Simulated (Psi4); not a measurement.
# SCAN/6-311++G(3df,3pd) (sweep point 9) run of PHF2 (SMILES FPF), part 2 of 2

Psi4 1.11. Earlier steps stand in the parts before.

### Step 3. The doublet cation at the same level

Contents of run.py:

```python
import psi4

psi4.set_memory('1600 MB')
psi4.set_num_threads(1)
psi4.set_output_file('run.log', False)

molecule = psi4.geometry("""
1 2
F      2.26899416     1.14116781    -0.46118766
P     -0.03930630    -0.81828921    -0.86927402
F     -2.22451000     1.25757494    -0.36970602
H     -0.00517785    -1.58045355     1.70016770
units au
symmetry c1
""")

psi4.set_options({
    'basis': '6-311++G(3df,3pd)',
    'reference': 'uks',
    'puream': True,
    'scf_type': 'pk',
    'dft_radial_points': 99,
    'dft_spherical_points': 590,
    'maxiter': 150,
})

e, wfn = psi4.energy('scan', return_wfn=True)
print('E =', round(e, 9))
```

The run is started by

```
$ python run.py
```

run.log:

```text
INFO     [psi4.driver.task_planner:259] PLANNING Atomic:  keywords={'DFT_RADIAL_POINTS': 99, 'DFT_SPHERICAL_POINTS': 590, 'MAXITER': 150, 'PUREAM': 1, 'REFERENCE': 'UKS', 'SCF_TYPE': 'PK', 'function_kwargs': {}}
INFO     [psi4.driver.driver:531] Compute energy(): method=scan, basis=6-311++g(3df,3pd), molecule=default, nre=116.32029354309348

    h
    h
    h

    -----------------------------------------------------------------------

    Memory:     1.5 GiB
    Threads:    1
                ecpint, einsums, f̶o̶r̶t̶e̶, gauxc, gcp, g̶d̶m̶a̶, geometric, g̶p̶u̶_̶d̶f̶c̶c̶,
                i̶n̶t̶e̶g̶r̶a̶t̶o̶r̶x̶x̶, i̶p̶i̶, libefp, m̶d̶i̶, m̶p̶2̶d̶, m̶r̶c̶c̶, ooo,
                o̶p̶e̶n̶f̶e̶r̶m̶i̶o̶n̶p̶s̶i̶4̶, pcmsolver, p̶s̶i̶4̶f̶o̶c̶k̶c̶i̶, p̶s̶i̶x̶a̶s̶,
                p̶y̶e̶i̶n̶s̶u̶m̶s̶, r̶e̶s̶p̶, s̶i̶m̶i̶n̶t̶, s̶n̶s̶m̶p̶2̶,
                v̶2̶r̶d̶m̶_̶c̶a̶s̶s̶c̶f̶

   => Loading Basis Set <=

    Name: 6-311++G(3DF,3PD)
    Role: ORBITAL
    Keyword: BASIS

         ---------------------------------------------------------
                                   SCF
                              UKS Reference
                        1 Threads,   1525 MiB Core
         ---------------------------------------------------------

  ==> Geometry <==

    Molecular point group: c1
    Full point group: C1

    Geometry (in Bohr), charge = 1, multiplicity = 2:

       Center              X                  Y                   Z               Mass
    ------------   -----------------  -----------------  -----------------  -----------------
         F            2.274389458805     0.874886104060     0.124662717405    18.998403162730
         P           -0.033911001195    -1.084570915940    -0.283423642595    30.973761998420
         F           -2.219114701195     0.991293234060     0.216144357405    18.998403162730
         H            0.000217448805    -1.846735255940     2.286018077405     1.007825032230

  Running in c1 symmetry.

  Rotational constants: A =      0.73525  B =      0.30261  C =      0.22550 [cm^-1]
  Rotational constants: A =  22042.27507  B =   9071.98576  C =   6760.21807 [MHz]
  Nuclear repulsion =  116.320293543093484

  Charge       = 1
  Multiplicity = 2
  Electrons    = 33
  Nalpha       = 17
  Nbeta        = 16

  ==> Algorithm <==

  SCF Algorithm Type is PK.
  DIIS enabled.
  MOM disabled.
  Fractional occupation disabled.
  Guess Type is SAD.
  Energy threshold   = 1.00e-06
  Density threshold  = 1.00e-06
  Integral threshold = 1.00e-12

  ==> Primary Basis <==

  Basis Set: 6-311++G(3DF,3PD)
    Blend: 6-311++G(3DF,3PD)
    Number of shells: 51
    Number of basis functions: 143
    Number of Cartesian functions: 162
    Spherical Harmonics?: true
    Max angular momentum: 3

  ==> DFT Potential <==

   => LibXC <=

    Version 7.1.2

   => Composite Functional: SCAN <=

    Deriv               =              1
    GGA                 =           TRUE
    Meta                =           TRUE

    Exchange Hybrid     =          FALSE
    MP2 Hybrid          =          FALSE

   => Exchange Functionals <=

    1.0000   XC_MGGA_X_SCAN

   => Correlation Functionals <=

    1.0000   XC_MGGA_C_SCAN

   => LibXC Density Thresholds  <==

    XC_MGGA_C_SCAN:  1.00E-15
    XC_MGGA_X_SCAN:  1.00E-15

   => Molecular Quadrature <=

    Radial Scheme          =       TREUTLER
    Pruning Scheme         =           NONE
    Nuclear Scheme         =       TREUTLER

    Blocking Scheme        =         OCTREE
    BS radius alpha        =              1
    Pruning alpha          =              1
    Radial Points          =             99
    Spherical Points       =            590
    Total Points           =         228092
    Total Blocks           =           1711
    Max Points             =            256
    Max Functions          =            137
    Weights Tolerance      =       1.00E-15

  ==> Integral Setup <==

  Using in-core PK algorithm.
   Calculation information:
      Number of atoms:                   4
      Number of AO shells:              51
      Number of primitives:             82
      Number of atomic orbitals:       162
      Number of basis functions:       143

      Integral cutoff                 1.00e-12
      Number of threads:                 1

  Performing in-core PK
  Using 106017912 doubles for integral storage.
  We computed 803696 shell quartets total.
  Whereas there are 879801 unique shell quartets.

  ==> DiskJK: Disk-Based J/K Matrices <==

    J tasked:                  Yes
    K tasked:                   No
    wK tasked:                  No
    Memory [MiB]:             1029
    Schwarz Cutoff:          1E-12

  Cached 6.3% of DFT collocation blocks in 0.117 [GiB].

  Minimum eigenvalue in the overlap matrix is 1.0678889360E-03.
  Reciprocal condition number of the overlap matrix is 1.5729742153E-04.
    Using symmetric orthogonalization.

  ==> Pre-Iterations <==

  SCF Guess: Superposition of Atomic Densities via on-the-fly atomic UHF (no occupation information).

   -------------------------
    Irrep   Nso     Nmo
   -------------------------
     A        143     143
   -------------------------
    Total     143     143
   -------------------------

  ==> Iterations <==

                        Total Energy        Delta E     RMS |[F,P]|

   @UKS iter SAD:  -541.40782517121613   -5.41408e+02   0.00000e+00
   @UKS iter   1:  -541.26195216283793    1.45873e-01   3.53995e-03 DIIS/ADIIS
   @UKS iter   2:  -540.81480334159289    4.47149e-01   8.41562e-03 DIIS/ADIIS
   @UKS iter   3:  -541.33562731268012   -5.20824e-01   7.68302e-04 DIIS/ADIIS
   @UKS iter   4:  -541.33887216241180   -3.24485e-03   1.26846e-04 DIIS/ADIIS
   @UKS iter   5:  -541.33901982215707   -1.47660e-04   6.78811e-05 DIIS
   @UKS iter   6:  -541.33907249314575   -5.26710e-05   2.17828e-05 DIIS
   @UKS iter   7:  -541.33907102894648    1.46420e-06   3.22130e-05 DIIS
   @UKS iter   8:  -541.33907861249008   -7.58354e-06   4.09744e-06 DIIS
   @UKS iter   9:  -541.33907883252482   -2.20035e-07   1.07090e-06 DIIS
   @UKS iter  10:  -541.33907884923008   -1.67053e-08   3.06492e-07 DIIS
  Energy and wave function converged.

  ==> Post-Iterations <==

   Electrons on quadrature grid:
      Nalpha   =   16.9999996536 ; deviation = -3.464e-07
      Nbeta    =   15.9999996850 ; deviation = -3.150e-07
      Ntotal   =   32.9999993386 ; deviation = -6.613e-07

   @Spin Contamination Metric:   7.618610157E-03
   @S^2 Expected:                7.500000000E-01
   @S^2 Observed:                7.576186102E-01
   @S   Expected:                5.000000000E-01
   @S   Observed:                5.000000000E-01

    Orbital Energies [Eh]
    ---------------------

    Alpha Occupied:

       1A    -77.247266     2A    -24.809398     3A    -24.809381
       4A     -6.925045     5A     -5.073068     6A     -5.072069
       7A     -5.069096     8A     -1.491130     9A     -1.458184
      10A     -0.937696    11A     -0.780909    12A     -0.780494
      13A     -0.746510    14A     -0.695613    15A     -0.685227
      16A     -0.668465    17A     -0.612429

    Alpha Virtual:

      18A     -0.367989    19A     -0.348061    20A     -0.198017
      21A     -0.118897    22A     -0.098866    23A     -0.095176
      24A     -0.089107    25A     -0.079569    26A     -0.074729
      27A     -0.026809    28A     -0.008418    29A      0.042116
      30A      0.064299    31A      0.076848    32A      0.086864
      33A      0.088176    34A      0.103402    35A      0.107301
      36A      0.116302    37A      0.160049    38A      0.162790
      39A      0.171062    40A      0.226445    41A      0.259779
      42A      0.283452    43A      0.334971    44A      0.350614
      45A      0.497274    46A      0.503903    47A      0.543378
      48A      0.561508    49A      0.575952    50A      0.650937
      51A      0.666821    52A      0.687006    53A      0.809835
      54A      0.819709    55A      0.906279    56A      0.923948
      57A      0.999042    58A      1.019363    59A      1.032330
      60A      1.054199    61A      1.055762    62A      1.073710
      63A      1.101200    64A      1.110107    65A      1.148758
      66A      1.215951    67A      1.230015    68A      1.254223
      69A      1.393507    70A      1.406981    71A      1.549341
      72A      1.587203    73A      1.619895    74A      1.650674
      75A      1.691030    76A      1.708801    77A      1.713959
      78A      1.771351    79A      1.849231    80A      2.108677
      81A      2.154721    82A      2.203043    83A      2.408732
      84A      2.866549    85A      2.874399    86A      3.212092
      87A      3.222506    88A      3.722785    89A      3.888324
      90A      4.066646    91A      4.077977    92A      4.204818
      93A      4.255549    94A      4.295050    95A      4.321098
      96A      4.339422    97A      4.374436    98A      4.400228
      99A      4.427496   100A      4.467894   101A      4.573616
     102A      4.849162   103A      4.867300   104A      6.008182
     105A      6.031888   106A      6.060743   107A      6.112736
     108A      6.278685   109A      6.412911   110A      6.425063
     111A      6.446631   112A      6.447746   113A      6.450230
     114A      6.462922   115A      6.507887   116A      6.520476
     117A      6.533600   118A      6.569386   119A      6.680309
     120A      6.749934   121A      6.783000   122A      6.864104
     123A      7.200141   124A      7.746484   125A      8.126575
     126A      8.140662   127A      8.893874   128A     13.766396
     129A     13.816478   130A     14.053212   131A     19.178333
     132A     19.194184   133A     19.209052   134A     19.218070
     135A     19.267958   136A     19.271897   137A     19.307377
     138A     19.358442   139A     19.385402   140A     19.416228
     141A     66.631279   142A     66.653310   143A    163.806789

    Beta Occupied:

       1A    -77.243673     2A    -24.805681     3A    -24.805661
       4A     -6.922511     5A     -5.069946     6A     -5.067165
       7A     -5.062813     8A     -1.482097     9A     -1.448232
      10A     -0.915149    11A     -0.773478    12A     -0.761316
      13A     -0.724265    14A     -0.676858    15A     -0.669715
      16A     -0.661972

    Beta Virtual:

      17A     -0.531250    18A     -0.339994    19A     -0.312332
      20A     -0.172066    21A     -0.109699    22A     -0.094611
      23A     -0.082313    24A     -0.070963    25A     -0.064016
      26A     -0.061198    27A     -0.026972    28A      0.009761
      29A      0.046177    30A      0.074717    31A      0.086201
      32A      0.090146    33A      0.097214    34A      0.112183
      35A      0.116981    36A      0.121932    37A      0.163183
      38A      0.169236    39A      0.178301    40A      0.238157
      41A      0.289548    42A      0.320832    43A      0.342891
      44A      0.376032    45A      0.496893    46A      0.519324
      47A      0.560545    48A      0.596439    49A      0.618827
      50A      0.681031    51A      0.706091    52A      0.727813
      53A      0.820651    54A      0.841447    55A      0.914652
      56A      0.945564    57A      1.017948    58A      1.029160
      59A      1.050466    60A      1.059959    61A      1.070155
      62A      1.095121    63A      1.114116    64A      1.128145
      65A      1.168789    66A      1.239948    67A      1.256745
      68A      1.296244    69A      1.408152    70A      1.423449
      71A      1.583628    72A      1.616596    73A      1.646796
      74A      1.673129    75A      1.714784    76A      1.731265
      77A      1.752142    78A      1.834035    79A      1.901722
      80A      2.156341    81A      2.217729    82A      2.219511
      83A      2.494348    84A      2.952684    85A      2.960557
      86A      3.295161    87A      3.299143    88A      3.807899
      89A      3.896094    90A      4.090373    91A      4.100581
      92A      4.214259    93A      4.278043    94A      4.310708
      95A      4.342160    96A      4.357645    97A      4.387102
      98A      4.413238    99A      4.451293   100A      4.490427
     101A      4.582698   102A      4.860532   103A      4.883873
     104A      6.016410   105A      6.059954   106A      6.091159
     107A      6.123730   108A      6.292774   109A      6.421485
     110A      6.446541   111A      6.468466   112A      6.469544
     113A      6.470962   114A      6.482399   115A      6.529795
     116A      6.539205   117A      6.539293   118A      6.597436
     119A      6.693076   120A      6.775069   121A      6.809943
     122A      6.871531   123A      7.217264   124A      7.772651
     125A      8.295093   126A      8.304355   127A      9.045464
     128A     13.778153   129A     13.821926   130A     14.066371
     131A     19.204473   132A     19.212744   133A     19.233956
     134A     19.238321   135A     19.280068   136A     19.294194
     137A     19.330024   138A     19.366372   139A     19.398673
     140A     19.433671   141A     66.635754   142A     66.657776
     143A    163.814452

    Final Occupation by Irrep:
              A
    DOCC [    16 ]
    SOCC [     1 ]
    NA   [    17 ]
    NB   [    16 ]

  @UKS Final Energy:  -541.33907884923008

   => Energetics <=

    Nuclear Repulsion Energy =            116.3202935430934843
    One-Electron Energy =                -972.1549460279165942
    Two-Electron Energy =                 358.6943342680516480
    DFT Exchange-Correlation Energy =     -44.1987606324586082
    Empirical Dispersion Energy =           0.0000000000000000
    VV10 Nonlocal Energy =                  0.0000000000000000
    Total Energy =                       -541.3390788492300771

  UHF NO Occupations:
  HONO-2 :   15  A 1.9994968
  HONO-1 :   16  A 1.9970545
  HONO-0 :   17  A 1.0000000
  LUNO+0 :   18  A 0.0029455
  LUNO+1 :   19  A 0.0005032
  LUNO+2 :   20  A 0.0001814
  LUNO+3 :   21  A 0.0000993

Computation Completed

Properties will be evaluated at   0.000000,   0.000000,   0.000000 [a0]

Properties computed using the SCF density matrix

 Multipole Moments:

 ------------------------------------------------------------------------------------
     Multipole            Electronic (a.u.)      Nuclear  (a.u.)        Total (a.u.)
 ------------------------------------------------------------------------------------

 L = 1.  Multiply by 2.5417464519 to convert [e a0] to [Debye]
 Dipole X            :         -0.0279902           -0.0109748           -0.0389650
 Dipole Y            :         -0.1841978           -1.3196850           -1.5038827
 Dipole Z            :         -1.1078378            1.1019271           -0.0059107
 Magnitude           :                                                    1.5043990

 ------------------------------------------------------------------------------------

	total time  =         39 seconds =       0.65 minutes
```

On the terminal:

```text
E = -541.339078849
```

Wall time 41 s (1 thread of Intel Xeon Platinum 8488C (Sapphire Rapids), shared host); peak memory 1.1 GiB.

### Step 4. Summary of results

This closing draws on all 2 parts.

Level: SCAN/6-311++G(3df,3pd) (sweep point 9).

```
                                          quantity          value
                        singlet PHF2: total energy  -541.74248 Eh
                       singlet PHF2: dipole moment         1.52 D
                         singlet PHF2: HOMO energy       -7.33 eV
                         singlet PHF2: LUMO energy       -1.85 eV
                       singlet PHF2: HOMO–LUMO gap        5.48 eV
                      doublet cation: total energy  -541.33908 Eh
doublet cation: HOMO energy (highest over α and β)      -16.67 eV
 doublet cation: LUMO energy (lowest over α and β)      -14.46 eV
                              doublet cation: ⟨S²⟩          0.758
vertical ionisation energy (to the doublet cation)      10.977 eV
```

What this shows: The vertical ionisation energy comes to 10.98 eV (253 kcal/mol). −ε(HOMO) before ionisation, 7.33 eV, is 3.65 eV below this ionisation energy.
